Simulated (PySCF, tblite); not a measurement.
# C4H7N: protonation, part 2 of 2

tblite 0.8.0 and PySCF 2.14.0. Atoms count from 0. Earlier steps stand in the parts before.

## 10. Harmonic vibrations (C4H8N+): PBE0-D3(BJ)/def2-SVP

The job: settings as JSON, then the geometry in Å.

```
{"job": {"xc": "PBE0", "basis": "def2-SVP", "d3": "d3bj", "grid": 2, "kind": "hessian"}, "charge": 1, "multiplicity": 1}
C     -1.611946    -0.346635     0.053039
C     -0.118436    -0.610078     0.131087
C      0.672357     0.682848    -0.179157
C      2.092956     0.499031    -0.120835
N      3.225431     0.318978    -0.063808
H     -2.162396    -1.271017     0.276145
H     -1.928931     0.414836     0.781250
H     -1.913954    -0.012136    -0.950725
H      0.177510    -1.389571    -0.587886
H      0.162258    -0.966746     1.134142
H      0.430192     1.492051     0.534953
H      0.445904     1.067727    -1.191114
H      4.228684     0.168422    -0.018837
```

The program printed:

```text
coarse grid: 10368 points
cycle   1  E = -211.2321409642  dE =  7.401e-01  |g| = 3.495e-01  |ddm| = 3.580e+00
cycle   2  E = -211.2201109421  dE =  1.203e-02  |g| = 4.376e-01  |ddm| = 1.032e+00
cycle   3  E = -211.2647601537  dE = -4.465e-02  |g| = 1.148e-01  |ddm| = 4.526e-01
cycle   4  E = -211.2670855090  dE = -2.325e-03  |g| = 5.084e-02  |ddm| = 1.028e-01
cycle   5  E = -211.2676743399  dE = -5.888e-04  |g| = 5.231e-03  |ddm| = 4.128e-02
cycle   6  E = -211.2676798614  dE = -5.522e-06  |g| = 2.461e-03  |ddm| = 8.712e-03
final grid: 98800 points
cycle   7  E = -211.2956373593  dE = -1.982e-05  |g| = 7.968e-03  |ddm| = 2.493e-02
cycle   8  E = -211.2956300307  dE =  7.329e-06  |g| = 9.654e-03  |ddm| = 1.665e-02
cycle   9  E = -211.2956535470  dE = -2.352e-05  |g| = 2.166e-03  |ddm| = 9.409e-03
cycle  10  E = -211.2956545269  dE = -9.799e-07  |g| = 3.696e-04  |ddm| = 1.489e-03
cycle  11  E = -211.2956545588  dE = -3.185e-08  |g| = 6.260e-05  |ddm| = 3.684e-04
cycle  12  E = -211.2956545598  dE = -1.003e-09  |g| = 7.819e-06  |ddm| = 7.510e-05
cycle  13  E = -211.2956545598  dE = -1.415e-11  |g| = 1.392e-06  |ddm| = 1.192e-05
converged SCF energy = -211.2956545598

mode    cm-1
  1      90.5
  2     151.8
  3     252.0
  4     343.2
  5     402.4
  6     553.0
  7     629.8
  8     631.0
  9     739.8
 10     855.9
 11     887.7
 12     970.5
 13    1055.7
 14    1100.4
 15    1101.6
 16    1227.4
 17    1263.1
 18    1312.7
 19    1353.0
 20    1393.2
 21    1406.0
 22    1465.6
 23    1466.9
 24    1474.6
 25    2405.3
 26    3050.4
 27    3069.0
 28    3089.1
 29    3109.3
 30    3147.0
 31    3170.3
 32    3180.6
 33    3712.6
ZPE 299.433  H(298)-E 318.397  G(298)-E 223.154 kJ/mol  S 319.45 J/(mol K)
```

Run time: 2.8 min. Hardware: 1 thread of Arm Neoverse V1, shared host; peak memory 1.6 GiB.

Zero-point energy 299.43 kJ/mol (xTB gave 288.76).

## 11. Single point (C4H8N+): wB97X-D3(BJ)/def2-TZVP

Geometry: PBE0-D3(BJ)/def2-SVP.

Settings changed since step 10:

```diff
@@ -1,2 +1,2 @@
-{"job": {"xc": "PBE0", "basis": "def2-SVP", "d3": "d3bj", "grid": 2, "kind": "hessian"}, "charge": 1, "multiplicity": 1}
+{"job": {"kind": "sp", "xc": "wB97X", "basis": "def2-TZVP", "d3": "d3bj", "grid": 2}, "charge": 1, "multiplicity": 1}
 C     -1.611946    -0.346635     0.053039
```

The program printed:

```text
coarse grid: 10368 points
cycle   1  E = -211.8456040267  dE =  9.893e-01  |g| = 3.965e-01  |ddm| = 2.463e+00
cycle   2  E = -211.8699841571  dE = -2.438e-02  |g| = 3.396e-01  |ddm| = 5.665e-01
cycle   3  E = -211.8920842019  dE = -2.210e-02  |g| = 1.080e-01  |ddm| = 2.016e-01
cycle   4  E = -211.8941823570  dE = -2.098e-03  |g| = 2.889e-02  |ddm| = 7.632e-02
cycle   5  E = -211.8943547760  dE = -1.724e-04  |g| = 3.869e-03  |ddm| = 3.217e-02
cycle   6  E = -211.8943586335  dE = -3.858e-06  |g| = 1.447e-03  |ddm| = 7.333e-03
final grid: 98800 points
cycle   7  E = -211.8777893884  dE = -4.392e-05  |g| = 3.278e-03  |ddm| = 5.554e-02
cycle   8  E = -211.8777905660  dE = -1.178e-06  |g| = 2.550e-03  |ddm| = 4.664e-03
cycle   9  E = -211.8777919709  dE = -1.405e-06  |g| = 5.970e-04  |ddm| = 1.689e-03
cycle  10  E = -211.8777920258  dE = -5.495e-08  |g| = 2.936e-04  |ddm| = 4.625e-04
cycle  11  E = -211.8777920443  dE = -1.845e-08  |g| = 3.781e-05  |ddm| = 2.049e-04
cycle  12  E = -211.8777920447  dE = -4.641e-10  |g| = 1.091e-05  |ddm| = 5.156e-05
converged SCF energy = -211.8777920447
```

Run time: 9.3 s. Hardware: 1 thread of Arm Neoverse V1, shared host; peak memory 0.69 GiB.

## 12. Single point (C₄H₇N): wB97X-D3(BJ)/def2-TZVP in chloroform

Geometry: PBE0-D3(BJ)/def2-SVP.

The job: settings as JSON, then the geometry in Å.

```
{"job": {"kind": "sp", "xc": "wB97X", "basis": "def2-TZVP", "d3": "d3bj", "grid": 2, "solvent": "chloroform"}, "charge": 0, "multiplicity": 1}
C     -1.571686    -0.352658    -0.004871
C     -0.082479    -0.572248     0.197471
C      0.728205     0.694271    -0.089707
C      2.162247     0.511202     0.095850
N      3.296831     0.342532     0.249220
H     -2.139498    -1.270799     0.204503
H     -1.955770     0.435878     0.661554
H     -1.796415    -0.050780    -1.040156
H      0.277307    -1.382840    -0.456422
H      0.119426    -0.899469     1.230070
H      0.399917     1.518473     0.565709
H      0.557007     1.034267    -1.124976
```

The program printed:

```text
final grid: 93432 points
cycle   1  E = -211.5669836391  dE = -7.034e-04  |g| = 4.407e-02  |ddm| = 1.465e-01
cycle   2  E = -211.5667389811  dE =  2.447e-04  |g| = 5.742e-02  |ddm| = 7.839e-02
cycle   3  E = -211.5673956196  dE = -6.566e-04  |g| = 3.928e-03  |ddm| = 3.741e-02
cycle   4  E = -211.5674022886  dE = -6.669e-06  |g| = 1.064e-03  |ddm| = 1.695e-02
cycle   5  E = -211.5674026744  dE = -3.858e-07  |g| = 2.270e-04  |ddm| = 4.944e-03
cycle   6  E = -211.5674026910  dE = -1.663e-08  |g| = 4.755e-05  |ddm| = 1.568e-03
cycle   7  E = -211.5674026920  dE = -9.929e-10  |g| = 1.239e-05  |ddm| = 5.641e-04
converged SCF energy = -211.5674026920
```

Run time: 8 s. Hardware: 1 thread of Arm Neoverse V1, shared host; peak memory 0.77 GiB.

## 13. Single point (C4H8N+): wB97X-D3(BJ)/def2-TZVP in chloroform

Geometry: PBE0-D3(BJ)/def2-SVP.

The job: settings as JSON, then the geometry in Å.

```
{"job": {"kind": "sp", "xc": "wB97X", "basis": "def2-TZVP", "d3": "d3bj", "grid": 2, "solvent": "chloroform"}, "charge": 1, "multiplicity": 1}
C     -1.611946    -0.346635     0.053039
C     -0.118436    -0.610078     0.131087
C      0.672357     0.682848    -0.179157
C      2.092956     0.499031    -0.120835
N      3.225431     0.318978    -0.063808
H     -2.162396    -1.271017     0.276145
H     -1.928931     0.414836     0.781250
H     -1.913954    -0.012136    -0.950725
H      0.177510    -1.389571    -0.587886
H      0.162258    -0.966746     1.134142
H      0.430192     1.492051     0.534953
H      0.445904     1.067727    -1.191114
H      4.228684     0.168422    -0.018837
```

The program printed:

```text
final grid: 98800 points
cycle   1  E = -211.9550843113  dE = -9.178e-04  |g| = 1.366e-02  |ddm| = 1.605e-01
cycle   2  E = -211.9551546922  dE = -7.038e-05  |g| = 9.576e-03  |ddm| = 4.310e-02
cycle   3  E = -211.9551738160  dE = -1.912e-05  |g| = 4.441e-03  |ddm| = 9.684e-03
cycle   4  E = -211.9551794270  dE = -5.611e-06  |g| = 1.141e-03  |ddm| = 8.875e-03
cycle   5  E = -211.9551798623  dE = -4.354e-07  |g| = 2.383e-04  |ddm| = 1.879e-03
cycle   6  E = -211.9551798854  dE = -2.306e-08  |g| = 5.883e-05  |ddm| = 4.778e-04
cycle   7  E = -211.9551798878  dE = -2.423e-09  |g| = 2.151e-05  |ddm| = 1.767e-04
converged SCF energy = -211.9551798878
```

Wall time 8.7 s (1 thread of Arm Neoverse V1, shared host); peak memory 0.8 GiB.

## 14. Protonation: wB97X-D3(BJ)/def2-TZVP

This step combines the energies above: geometries from PBE0-D3(BJ)/def2-SVP, zero-point and thermal terms from PBE0-D3(BJ)/def2-SVP.

The job: settings as JSON, then the geometry in Å.

```
{"job": {"kind": "pa", "geom": {"xc": "PBE0", "basis": "def2-SVP", "d3": "d3bj", "grid": 1}, "hess": 1, "level": {"xc": "wB97X", "basis": "def2-TZVP", "d3": "d3bj", "solvents": ["chloroform"]}}, "charge": 0, "multiplicity": 1}
C     -1.571686    -0.352658    -0.004871
C     -0.082479    -0.572248     0.197471
C      0.728205     0.694271    -0.089707
C      2.162247     0.511202     0.095850
N      3.296831     0.342532     0.249220
H     -2.139498    -1.270799     0.204503
H     -1.955770     0.435878     0.661554
H     -1.796415    -0.050780    -1.040156
H      0.277307    -1.382840    -0.456422
H      0.119426    -0.899469     1.230070
H      0.399917     1.518473     0.565709
H      0.557007     1.034267    -1.124976
```

Output (the driver's rows laid out field by field):

```text
protonation site by site, wB97X-D3(BJ)/def2-TZVP // PBE0-D3(BJ)/def2-SVP

row 1
  formula                 C4H8N
  charge                  1
  multiplicity            1
  smiles                  CCCC#[NH+]
  kept                    yes
  pieces                  1
  point_group             Cs
  atom                    4
  element                 N
  electronic              835.51
  enthalpy                812.2
  free_energy             781.22
  solution                chloroform 963.82
  share_gas               1.0
  share_solution          chloroform 1.0
```

Wall time 6.3 min (1 thread of Arm Neoverse V1, shared host); peak memory 0.8 GiB.

Energy given off on adding a proton (kJ/mol, gas phase, 298 K for the thermal columns):

```csv
site,product,electronic,enthalpy,free energy
N4,CCCC#[NH+],835.5,812.2,781.2
```

Free energies in a continuum (kJ/mol, same sign; the bare proton is left unsolvated, so these are no solution acidities or basicities): chloroform: N4 963.8.

## 15. Single point (C₄H₇N): LDA/ma-def2-SVP

Geometry: PBE0-D3(BJ)/def2-SVP.

Settings changed since step 14:

```diff
@@ -1,2 +1,2 @@
-{"job": {"kind": "pa", "geom": {"xc": "PBE0", "basis": "def2-SVP", "d3": "d3bj", "grid": 1}, "hess": 1, "level": {"xc": "wB97X", "basis": "def2-TZVP", "d3": "d3bj", "solvents": ["chloroform"]}}, "charge": 0, "multiplicity": 1}
+{"job": {"kind": "sp", "xc": "LDA", "basis": "ma-def2-SVP", "grid": 2}, "charge": 0, "multiplicity": 1}
 C     -1.571686    -0.352658    -0.004871
```

The program printed:

```text
coarse grid: 9752 points
cycle   1  E = -209.1712257812  dE =  2.458e-01  |g| = 5.338e-01  |ddm| = 4.181e+00
cycle   2  E = -208.9042470810  dE =  2.670e-01  |g| = 1.181e+00  |ddm| = 1.839e+00
cycle   3  E = -209.2168548849  dE = -3.126e-01  |g| = 3.734e-01  |ddm| = 1.234e+00
cycle   4  E = -209.2491586446  dE = -3.230e-02  |g| = 5.174e-02  |ddm| = 3.756e-01
cycle   5  E = -209.2497441602  dE = -5.855e-04  |g| = 1.871e-02  |ddm| = 1.149e-01
cycle   6  E = -209.2498390040  dE = -9.484e-05  |g| = 3.258e-03  |ddm| = 3.214e-02
cycle   7  E = -209.2498414525  dE = -2.448e-06  |g| = 1.048e-03  |ddm| = 5.861e-03
final grid: 93432 points
cycle   8  E = -209.3078566867  dE = -3.443e-05  |g| = 3.941e-03  |ddm| = 5.472e-02
cycle   9  E = -209.3078470246  dE =  9.662e-06  |g| = 7.595e-03  |ddm| = 1.220e-02
cycle  10  E = -209.3078588813  dE = -1.186e-05  |g| = 2.761e-03  |ddm| = 8.361e-03
cycle  11  E = -209.3078605513  dE = -1.670e-06  |g| = 3.542e-04  |ddm| = 2.513e-03
cycle  12  E = -209.3078605824  dE = -3.110e-08  |g| = 8.343e-05  |ddm| = 7.761e-04
cycle  13  E = -209.3078605840  dE = -1.614e-09  |g| = 2.382e-05  |ddm| = 1.487e-04
converged SCF energy = -209.3078605840
```

Wall time 6.4 s (1 thread of Arm Neoverse V1, shared host).

## 16. Single point (C4H8N+): LDA/ma-def2-SVP

Geometry: PBE0-D3(BJ)/def2-SVP.

The job: settings as JSON, then the geometry in Å.

```
{"job": {"kind": "sp", "xc": "LDA", "basis": "ma-def2-SVP", "grid": 2}, "charge": 1, "multiplicity": 1}
C     -1.611946    -0.346635     0.053039
C     -0.118436    -0.610078     0.131087
C      0.672357     0.682848    -0.179157
C      2.092956     0.499031    -0.120835
N      3.225431     0.318978    -0.063808
H     -2.162396    -1.271017     0.276145
H     -1.928931     0.414836     0.781250
H     -1.913954    -0.012136    -0.950725
H      0.177510    -1.389571    -0.587886
H      0.162258    -0.966746     1.134142
H      0.430192     1.492051     0.534953
H      0.445904     1.067727    -1.191114
H      4.228684     0.168422    -0.018837
```

The program printed:

```text
coarse grid: 10368 points
cycle   1  E = -209.4987397731  dE =  6.067e-01  |g| = 4.763e-01  |ddm| = 4.741e+00
cycle   2  E = -209.3219065719  dE =  1.768e-01  |g| = 9.188e-01  |ddm| = 1.986e+00
cycle   3  E = -209.5615613638  dE = -2.397e-01  |g| = 9.899e-02  |ddm| = 1.378e+00
cycle   4  E = -209.5635963563  dE = -2.035e-03  |g| = 4.485e-02  |ddm| = 2.067e-01
cycle   5  E = -209.5639048842  dE = -3.085e-04  |g| = 2.865e-02  |ddm| = 5.864e-02
cycle   6  E = -209.5640649531  dE = -1.601e-04  |g| = 1.211e-02  |ddm| = 3.069e-02
cycle   7  E = -209.5640975736  dE = -3.262e-05  |g| = 1.773e-03  |ddm| = 1.041e-02
cycle   8  E = -209.5640983349  dE = -7.613e-07  |g| = 3.913e-04  |ddm| = 3.051e-03
final grid: 98800 points
cycle   9  E = -209.6206714267  dE = -3.869e-05  |g| = 3.808e-03  |ddm| = 6.499e-02
cycle  10  E = -209.6206653336  dE =  6.093e-06  |g| = 6.290e-03  |ddm| = 1.055e-02
cycle  11  E = -209.6206746491  dE = -9.316e-06  |g| = 1.475e-03  |ddm| = 7.179e-03
cycle  12  E = -209.6206750765  dE = -4.274e-07  |g| = 5.525e-04  |ddm| = 1.606e-03
cycle  13  E = -209.6206751449  dE = -6.845e-08  |g| = 1.316e-04  |ddm| = 8.146e-04
cycle  14  E = -209.6206751496  dE = -4.685e-09  |g| = 1.872e-05  |ddm| = 2.156e-04
converged SCF energy = -209.6206751496
```

Wall time 7.4 s (1 thread of Arm Neoverse V1, shared host).

## 17. Protonation: LDA/ma-def2-SVP

This step combines the energies above: geometries from PBE0-D3(BJ)/def2-SVP, zero-point and thermal terms from PBE0-D3(BJ)/def2-SVP.

The job: settings as JSON, then the geometry in Å.

```
{"job": {"kind": "pa", "geom": {"xc": "PBE0", "basis": "def2-SVP", "d3": "d3bj", "grid": 1}, "hess": 1, "level": {"xc": "LDA", "basis": "ma-def2-SVP"}}, "charge": 0, "multiplicity": 1}
C     -1.571686    -0.352658    -0.004871
C     -0.082479    -0.572248     0.197471
C      0.728205     0.694271    -0.089707
C      2.162247     0.511202     0.095850
N      3.296831     0.342532     0.249220
H     -2.139498    -1.270799     0.204503
H     -1.955770     0.435878     0.661554
H     -1.796415    -0.050780    -1.040156
H      0.277307    -1.382840    -0.456422
H      0.119426    -0.899469     1.230070
H      0.399917     1.518473     0.565709
H      0.557007     1.034267    -1.124976
```

Output (the driver's rows laid out field by field):

```text
protonation site by site, LDA/ma-def2-SVP // PBE0-D3(BJ)/def2-SVP

row 1
  formula                 C4H8N
  charge                  1
  multiplicity            1
  smiles                  CCCC#[NH+]
  kept                    yes
  pieces                  1
  point_group             Cs
  atom                    4
  element                 N
  electronic              821.29
  enthalpy                797.98
  free_energy             767.0
  share_gas               1.0
```

Wall time 14 s (1 thread of Arm Neoverse V1, shared host).

Energy given off on adding a proton (kJ/mol, gas phase, 298 K for the thermal columns):

```csv
site,product,electronic,enthalpy,free energy
N4,CCCC#[NH+],821.3,798.0,767.0
```

## 18. What came out

The summary covers parts 1 to 2.

```
                                          quantity                  value
         strongest single infrared mode (GFN2-xTB)  2415 cm⁻¹, 206 km/mol
                      zero-point energy (GFN2-xTB)          63.5 kcal/mol
                                       point group                     Cs
              rotational constants (main isotopes)  23.99, 2.26, 2.15 GHz
proton affinity (−ΔH), N4 (wB97X-D3(BJ)/def2-TZVP)           812.2 kJ/mol
       proton affinity (−ΔH), N4 (LDA/ma-def2-SVP)           798.0 kJ/mol
```

**Reading.** No mode is imaginary among the 30: a minimum at this level. The strongest single mode, at 2415 cm⁻¹, moves mainly C3 and N4. GFN2-xTB is a fitted tight-binding method: band positions and strengths are rough. Its intensities can rank the bands wrongly. The optimisation took 3 steps and gained 0.044 eV; among the close pairs (by a distance rule), C2–C3 changed most, from 1.440 to 1.458 Å (PBE0/def2-SVP). The proton affinity (−ΔH) at N4 is 812.2 kJ/mol at wB97X-D3(BJ)/def2-TZVP; zero-point and thermal terms move it by -23.3 kJ/mol from the electronic value.
